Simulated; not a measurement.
Input file for C3H3NO, SMILES `c1cnoc1`:

```yaml
crystal:
  periodic: [false, false, false]
  atoms:
    - {symbol: C, position_ang: [-0.448547, 0.323918, 0.550543]}
    - {symbol: C, position_ang: [0.930358, 0.004242, 0.565420]}
    - {symbol: N, position_ang: [1.319716, -0.531712, -0.555877]}
    - {symbol: O, position_ang: [0.201804, -0.582409, -1.350432]}
    - {symbol: C, position_ang: [-0.833505, -0.073666, -0.683001]}
    - {symbol: H, position_ang: [-1.046654, 0.771892, 1.325232]}
    - {symbol: H, position_ang: [1.652481, 0.146864, 1.356143]}
    - {symbol: H, position_ang: [-1.775645, -0.059127, -1.208028]}
basis:
  gaussian: {orbitals: def2-TZVPP}
correlation: {method: ccsd_t}
output: {orbitals: {seedname: orbitals}}
```

```sh
$ dft run in.yaml --threads 4 --pin off --events-out ev --progress --plain --max-ram 10444MiB
```

Output of the program, abridged:

```
Functional definition: HF
1220 factors; integrals over basis functions are off by at most 7.8e-4 eV
mean field evaluation 1: about -6655.3825 eV, gradient 2.9e1 eV
mean field evaluation 2: about -6655.7707 eV, gradient 2.9e1 eV
mean field evaluation 4: about -6658.1528 eV, gradient 4.3e0 eV
mean field evaluation 8: about -6658.2065 eV, gradient 3.6e-1 eV
mean field evaluation 16: about -6658.2073 eV, gradient 4.8e-6 eV
mean field -6658.20734546 eV, -244.6846068507 hartree, gradient 4.8e-6 eV, S^2 0.000000; 0 other end points of the search recorded, 0 dependent functions left out; unrestricted orbitals would lower it
5 core orbitals not correlated: weight in the atoms' cores, before any rotation towards them, 1.000 or more for the frozen orbitals, at most 0.000 for the correlated occupied ones
reference -6658.20734546 eV, -244.6846068507 hartree; 13, 13 occupied and 179, 179 virtual orbitals, 1220 factors
second order -24.62650401 eV of doubles, -0.00000000 eV of singles
cycle   1  -23.97874390 eV  change    6.5e-1 eV  update   1.3e-1
cycle   2  -24.68378120 eV  change   -7.1e-1 eV  update   4.3e-2
cycle   3  -24.85554734 eV  change   -1.7e-1 eV  update   2.1e-2
cycle   4  -24.83852390 eV  change    1.7e-2 eV  update   6.5e-3
cycle   5  -24.83641965 eV  change    2.1e-3 eV  update   3.3e-3
cycle   6  -24.83798461 eV  change   -1.6e-3 eV  update   1.1e-3
cycle   7  -24.83708470 eV  change    9.0e-4 eV  update   4.3e-4
cycle   8  -24.83694342 eV  change    1.4e-4 eV  update   1.5e-4
cycle   9  -24.83701389 eV  change   -7.0e-5 eV  update   5.0e-5
cycle  10  -24.83700522 eV  change    8.7e-6 eV  update   2.1e-5
perturbative correction -1.28502280 eV, -0.0472237169 hartree
Total energy: -6684.32937348 eV, -245.6445736744 hartree
```

Run time 35 s (4 threads of an Arm Neoverse V2 on a shared host); peak host memory 2.5 GiB.

The correlation energy is -26.122 eV, 4.9 % of it from (T); the T1 diagnostic reads 0.0161.
